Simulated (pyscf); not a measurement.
## Routes from hydrogen chloride (HCl) + HO–B(Cl)–Cl

Candidate steps break at most two bonds and form at most two. Each was searched with GFN2-xTB (tblite) first. Single points on ωB97X-D3(BJ)/def2-SVP structures (PySCF, gas phase). MP2 and CC: frozen core, UHF for open shells. ΔMP2 is the change of the MP2 total energy from the triple- to the quadruple-zeta basis. Energies: CCSD(T)/def2-TZVPP + ΔMP2(QZVPP), kJ/mol, from the separated reactants, singlet surface.

```json
[
 {"products": "Cl–B(Cl)–Cl + H₂O", "type": "four-centre exchange", "ΔE‡": "108.0", "ΔE": "+55.0", "ΔG‡ 298 K": "145.7", "ΔG‡ 900 K": "231.4", "ν‡ (cm⁻¹)": "1138i"},
 {"products": "HO–B(Cl)–Cl + HCl", "type": "four-centre exchange", "ΔE‡": "123.7", "ΔE": "0.0", "ΔG‡ 298 K": "159.0", "ΔG‡ 900 K": "245.2", "ν‡ (cm⁻¹)": "916i"}
]
```

Row 1: On the product side the descent ends in an adduct with a B–O contact, 38.3 kJ/mol under the separated species and 81.0 kJ/mol under the saddle at ωB97X-D3(BJ)/def2-TZVP. 

Candidates for which no direct saddle was found, with how the search ended (this doesn't prove that none exists):
- HO–BH–Cl + Cl–Cl: saddle search did not converge

Plain bond fissions and candidates not yet searched are not listed, and one of them may be faster. Each barrier is that of the saddle found; lower ones may exist. The CCSD(T) − MP2 part came from the unnamed code, without density fitting, on the same reference.
